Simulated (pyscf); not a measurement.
Elementary routes open to `[F][GeH3]` + `[H][H]` in the gas phase (singlet surface):
A. `[GeH4]` + `[FH]` (F–Ge, H–H broken; Ge–H, F–H formed)
B. `[F][GeH]` [singlet] + `[H][H]` + `[H][H]` (Ge–H, Ge–H, H–H broken; H–H, H–H formed)

Single points on ωB97X-D3(BJ)/def2-SVP structures (PySCF, gas phase).

Problem. Rank the routes by free-energy barrier at 600 K, lowest first, for ωB97M-D3(BJ)/def2-TZVP energies (ideal gas, 1 atm, RRHO with modes under 100 cm⁻¹ raised to 100, one conformer, R ln 2 for chiral ones without a mode under 150 cm⁻¹).

Solution. A (2.72 eV), B (3.42 eV)

Route A is the fastest of these, ahead of the next by 0.70 eV. The most stable products are those of B (ΔG = +0.30 eV), whose barrier is 0.70 eV higher: the kinetic and the thermodynamic product differ. At 1200 K A is still the fastest. Only these routes are compared; each barrier is that of the saddle found, and lower ones may exist. Elements up to Kr have no core potential and no relativistic terms here.
